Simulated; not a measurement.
# One shape, several levels: CN− (cyanide)

Aim: a comparison of 6 runs (B2PLYP/STO-3G, SVWN5/STO-3G, revPBE/STO-3G, wB97M-V/STO-3G, UCCSD(T)/STO-3G, FCI/STO-3G) of CN− (cyanide). 

The results are computed with an electronic-structure code.

13 further runs of the same task are left out: 10 that didn't finish, 3 set aside as unsound or not needed.

### 1 The system as given

CN− has 2 atoms, charge -1, and is taken as a singlet. As SMILES, `[C-]#N`. The N2–C1 distance was set to 1.755 Å, away from the relaxed value.

Bond lengths: C1–N2 1.755 Å.

### 2 The energy at B2PLYP/STO-3G (run 1)

File run.yaml:

```yaml
crystal:
  periodic: [false, false, false]
  atoms:
    - {symbol: C, position_ang: [0.999441, -0.323413, 0.514621]}
    - {symbol: "N", position_ang: [-0.499700, 0.161700, -0.257300]}
basis:
  gaussian:
    orbitals: STO-3G
total_charge: -1
magnetization:
  spin_polarized: false
hamiltonian:
  xc: {name: B2PLYP}
correlation:
  frozen_orbitals: {C: 1, "N": 1}
accuracy: high
```

The run is started by

```bash
dft run run.yaml --threads 1 --pin off --max-ram 2610MiB --events-out events.jsonl --progress --plain --runs-dir runs
```

The log of the run:

```text
Warning: RAYON_NUM_THREADS=1 ignored (pool sized by the plan → 1); use --threads N
Functional definition: B2PLYP
  name "B2PLYP"
  parameter a = 0.53
  parameter c = 0.27
  exchange = (1 - a)*b88_x + a*exact_x
  correlation = (1 - c)*lyp_c + c*(mp2_os + mp2_ss)
149 factors; integrals over basis functions are off by at most 5.8e-9 eV
mean field evaluation 1: about -2475.4180 eV, gradient 1.7e1 eV
mean field evaluation 2: about -2475.3692 eV, gradient 1.7e1 eV
mean field evaluation 4: about -2476.0583 eV, gradient 1.1e0 eV
mean field evaluation 8: about -2476.0614 eV, gradient 3.7e-3 eV
mean field evaluation 16: about -2476.0614 eV, gradient 2.2e-7 eV
mean field -2476.06141405 eV, -90.9935786315 hartree, gradient 6.1e-10 eV, S^2 0.000000; 2 other end points of the search recorded, 0 dependent functions left out; unrestricted orbitals would lower it
2 core orbitals not correlated: weight in the atoms' cores, before any rotation towards them, 1.000 or more for the frozen orbitals, at most 0.000 for the correlated occupied ones
reference -2476.06142427 eV, -90.9935790072 hartree; 5, 5 occupied and 3, 3 virtual orbitals, 149 factors
second order -16.53304983 eV of doubles, -0.00000000 eV of singles
Total energy: -2480.52534772 eV, -91.1576251684 hartree
```

Wall time 0.48 s (1 thread of Arm Neoverse V1, shared host).

### 3 The energy at SVWN5/STO-3G (run 2)

File input.yaml:

```yaml
crystal:
  periodic: [false, false, false]
  atoms:
    - symbol: C
      position_ang: [0.999441, -0.323413, 0.514621]
    - symbol: "N"
      position_ang: [-0.499700, 0.161700, -0.257300]
basis:
  gaussian: {orbitals: STO-3G}
accuracy: high
total_charge: -1
hamiltonian: {xc: {name: SVWN5}}
```

The run is started by

```bash
dft run input.yaml --threads 1 --pin off --max-ram 2610MiB --events-out events.jsonl --progress --plain --runs-dir runs
```

The log of the run:

```text
Warning: RAYON_NUM_THREADS=1 ignored (pool sized by the plan → 1); use --threads N
Functional definition: SVWN5
  name "SVWN5"
  exchange = slater_x
  correlation = vwn5_c
149 factors; integrals over basis functions are off by at most 5.8e-9 eV
mean field evaluation 1: about -2456.6934 eV, gradient 4.4e1 eV
mean field evaluation 2: about -2407.9825 eV, gradient 7.7e1 eV
mean field evaluation 4: about -2383.4965 eV, gradient 1.2e2 eV
mean field evaluation 8: about -2460.8644 eV, gradient 2.0e-4 eV
mean field -2460.86435337 eV, -90.4350969524 hartree, gradient 1.7e-8 eV, S^2 0.000000; 0 other end points of the search recorded, 0 dependent functions left out
reference -2460.86435421 eV, -90.4350969836 hartree; 7, 7 occupied and 3, 3 virtual orbitals, 149 factors
Total energy: -2460.86435421 eV, -90.4350969836 hartree
```

Run time: 0.24 s. Hardware: 1 thread of Arm Neoverse V1, shared host.

Runs 3 to 5 aren't shown in full; the table further down has their settings and results.

### 4 The energy at FCI/STO-3G (run 6)

File job.yaml:

```yaml
crystal:
  periodic: [false, false, false]
  atoms:
    - {symbol: C, position_ang: [0.999441, -0.323413, 0.514621]}
    - {symbol: "N", position_ang: [-0.499700, 0.161700, -0.257300]}
basis:
  gaussian:
    orbitals: STO-3G
correlation:
  method: fci
  frozen_orbitals: {C: 1, "N": 1}
total_charge: -1
accuracy: high
```

The run is started by

```bash
dft run job.yaml --threads 1 --pin off --max-ram 2610MiB --events-out events.jsonl --progress --plain --runs-dir runs
```

The log of the run, shortened:

```text
Warning: RAYON_NUM_THREADS=1 ignored (pool sized by the plan → 1); use --threads N
Functional definition: HF
  name "HF"
[...]
149 factors; integrals over basis functions are off by at most 5.8e-9 eV
[...]
mean field -2465.06461411 eV, -90.5894536878 hartree, gradient 1.0e-8 eV, S^2 0.000000; 3 other end points of the search recorded, 0 dependent functions left out; unrestricted orbitals would lower it
unrestricted determinant -2468.10170747 eV, -90.7010648102 hartree, S^2 1.7245
2 core orbitals not correlated: weight in the atoms' cores, before any rotation towards them, 1.000 or more for the frozen orbitals, at most 0.000 for the correlated occupied ones
reference -2465.06461411 eV, -90.5894536878 hartree; 5, 5 occupied and 3, 3 virtual orbitals, 149 factors
state -2472.97823140 eV, -90.8802737593 hartree
Total energy: -2472.97823140 eV, -90.8802737593 hartree
```

Wall time 0.18 s (1 thread of Arm Neoverse V1, shared host).

### 5 All runs side by side

| run | level | frozen core orbitals | energy (Eh) | wall time |
| --- | --- | --- | --- | --- |
| 1 | B2PLYP/STO-3G | 2 | -91.157625 | 0.48 s |
| 2 | SVWN5/STO-3G | – | -90.435097 | 0.24 s |
| 3 | revPBE/STO-3G | – | -91.252360 | 0.32 s |
| 4 | wB97M-V/STO-3G | – | -91.202375 | 4.2 s |
| 5 | UCCSD(T)/STO-3G | 2 | -90.870505 | 0.32 s |
| 6 | FCI/STO-3G | 2 | -90.880274 | 0.18 s |

### 6 Outcome

| quantity | value |
| --- | --- |
| run 6: total energy | -90.88027 Eh |
| run 6: correlation energy (2 core orbitals frozen) | -290.8 mEh |

**Reading.** Against full CI in this basis: UCCSD(T) +9.8 mEh. Totals of different functionals can't be ranked against each other. In run 1 the log says that unrestricted orbitals would lower the reference, so the values rest on an unstable closed-shell determinant (other closed-shell runs at this shape may share the fault). In runs 1, 2, 3, 4, 5, 6 the basis is minimal, so the values are rough. Spin contamination of the reference: run 5 ⟨S²⟩ = 1.94. Where it is this large, the reference is a mixture of spin states, and values that rest on it are in doubt. All runs together took 5.8 s, the longest 4.2 s.
